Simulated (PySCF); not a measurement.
# UBLYP/def2-TZVPPD run of SiH (SMILES [SiH])

What is the vertical doublet–quartet gap of SiH at UBLYP/def2-TZVPPD? 

The results are computed with PySCF 2.14.0.

2 further runs of the same task are left out: 2 set aside as unsound or not needed.

**1. The system as given**

SiH: 2 atoms, total charge 0, spin state doublet. SMILES: `[SiH]`. The shape is that of a PBE0-D4/def2-TZVP optimisation.

Bond lengths: Si1–H2 1.532 Å.

**2. The energy at UBLYP/def2-TZVPPD**

Input file geometry.xyz:

```xyz
2

Si     0.000000     0.000000    -0.007580
H      0.000000     0.000000     1.524140
```

Input file run.py:

```python
from pyscf import gto, dft

system = gto.Mole()
system.atom = 'geometry.xyz'
system.basis = 'def2-tzvppd'
system.spin = 1
system.charge = 0
system.verbose = 3
system.max_memory = 1860
system.build()

calc0 = dft.UKS(system, xc='blyp')
calc0.conv_tol = 1e-10
calc0.grids.level = 5
calc0.kernel()
if not calc0.converged:
    calc0 = calc0.newton().run(calc0.mo_coeff, calc0.mo_occ)

etot = calc0.e_tot
print('E = %.10f Eh' % etot)
```

The run is started by

```console
$ OMP_NUM_THREADS=1 python run.py
```

Output:

```text
WARN: HOMO -0.131131131640393 >= LUMO -0.13113113164039

converged SCF energy = -289.993745796254  <S^2> = 0.75403432  2S+1 = 2.0040303
E = -289.9937457963 Eh
```

Run time: 3.9 s. Hardware: 1 thread of Arm Neoverse V2, shared host; peak memory 0.31 GiB.

**3. The quartet**

Input file input.py:

```python
from pyscf import gto, dft

mol = gto.Mole()
mol.atom = [
    ('Si', (0.000000, 0.000000, -0.007580)),
    ('H', (-0.000000, -0.000000, 1.524140)),
]
mol.max_memory = 1860
mol.basis = 'def2-tzvppd'
mol.verbose = 3
mol.charge = 0
mol.spin = 3
mol.build()

mf = dft.UKS(mol)
mf.xc = 'blyp'
mf.conv_tol = 1e-10
mf.grids.level = 5
mf.kernel()
if not mf.converged:
    mf = mf.newton().run(mf.mo_coeff, mf.mo_occ)

e_final = mf.e_tot
print('E(%s) = %.9f' % ('BLYP', e_final))
```

The run is started by

```console
$ OMP_NUM_THREADS=1 python input.py
```

Output:

```text
WARN: HOMO -0.13113113164039 >= LUMO -0.250619111105285

WARN: HOMO -0.18236664689191 >= LUMO -0.243152926699972

WARN: HOMO -0.166197682029076 >= LUMO -0.224632310907921

WARN: HOMO -0.165996095009925 >= LUMO -0.220735506575219

WARN: HOMO -0.165694572315354 >= LUMO -0.219550891685447

WARN: HOMO -0.165690018690056 >= LUMO -0.219625327411944

WARN: HOMO -0.16578024296553 >= LUMO -0.219659611865346

WARN: HOMO -0.165760071002434 >= LUMO -0.21963124160791

WARN: HOMO -0.165763527965289 >= LUMO -0.219633506514651

WARN: HOMO -0.165763476323277 >= LUMO -0.219633428061595

WARN: HOMO -0.16576347873052 >= LUMO -0.219633388853957

converged SCF energy = -289.923071469689  <S^2> = 3.7511744  2S+1 = 4.0005872
E(BLYP) = -289.923071470
```

It took 4.2 s on 1 thread of Arm Neoverse V2, shared host; peak memory 0.31 GiB.

**4. What came out**

Level: UBLYP/def2-TZVPPD.

| quantity | value |
| --- | --- |
| doublet: total energy | -289.99375 Eh |
| doublet: dipole moment | 0.01 D |
| doublet: HOMO energy (highest over α and β) | -4.24 eV |
| doublet: LUMO energy (lowest over α and β) | -3.99 eV |
| doublet: ⟨S²⟩ | 0.754 |
| quartet: total energy | -289.92307 Eh |
| quartet: dipole moment | 0.03 D |
| quartet: HOMO energy (highest over α and β) | -4.51 eV |
| quartet: ⟨S²⟩ | 3.751 |
| vertical energy of the quartet above the doublet | 1.923 eV |

At this shape the quartet lies 1.92 eV (186 kJ/mol) above the doublet.
